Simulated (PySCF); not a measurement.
An unknown is described by computed data only.

Formula: C2HF3.

| Quantity | Value |
| --- | --- |
| 13C NMR | chemical shifts (computed TMS as zero) by class: 169.0 (1 C), 126.3 (1 C) ppm [GIAO B97-2/pcSseg-2] |
| UV, strongest line | among the 10 lowest singlet transitions: S4 at 7.55 eV (164 nm, f = 0.184) [TDDFT CAM-B3LYP/aug-cc-pVTZ] |
| 1H NMR | chemical shifts (computed TMS as zero) by class: 6.71 (1 H) ppm [GIAO B97-2/pcSseg-2] |
| Triplet | lowest triplet excitation (Tamm–Dancoff): 4.58 eV [TDA CAM-B3LYP/aug-cc-pVTZ] |
| Polarisability | 28.7 au [CAM-B3LYP/aug-cc-pVTZ] |
| Dipole | 1.29 D [CAM-B3LYP/aug-cc-pVTZ] |
| NMR, other nuclei | isotropic shieldings of nuclei other than C and H, by class: 276 (1 F), 306 (1 F), 389 (1 F) ppm [GIAO B97-2/pcSseg-2] |
| UV, first state | lowest singlet excitation: 6.37 eV (195 nm, f = 0.019) [TDDFT CAM-B3LYP/aug-cc-pVTZ] |
| Rotational structure | rotational constants A, B, C: 10.743, 3.885, 2.853 GHz [PBE0-D3(BJ)/def2-TZVP] |

Gas-phase values; electronic properties from PySCF, density fitting. Levels stand in brackets. Geometry: PBE0-D3(BJ)/def2-TZVP; no solvent, vibrations or thermal averaging. Each NMR value is the plain mean over a class of atoms that symmetry, rotation or inversion makes alike.

Task: Give a SMILES that accounts for the data.

Result: Numbering: `[F:1][CH:2]=[C:3]([F:4])[F:5]`. Its formula, C2HF3, gives 1 degree of unsaturation: 0 rings and 1 π bond in the structure found. 2 carbons fall into 2 classes; from least to most shielded: =CF2 carbon [C3] (169.0 ppm), vinylic C–F carbon [C2] (126.3 ppm). The one hydrogen (6.71 ppm): vinylic hydrogen. The other shieldings belong to: 276 ppm, vinyl fluorine [F4]; 306 ppm, vinyl fluorine [F5]; 389 ppm, vinyl fluorine [F1]. The optimised geometry has point group Cs and is an asymmetric top. Structure: trifluoroethylene (`FC=C(F)F`). The assignments are read from this structure; whether some other isomer fits the data as well wasn't checked.

Wall time of the runs with 6 atoms in the input: B97-2/pcSseg-2 NMR shielding, 10 s; TDDFT CAM-B3LYP/aug-cc-pVTZ, 17 s; PBE0-D3(BJ)/def2-TZVP geometry optimisation, 50 s. They ran on one thread of Intel Xeon 6975P-C. This isn't a like-for-like benchmark. The hosts were shared with other jobs.
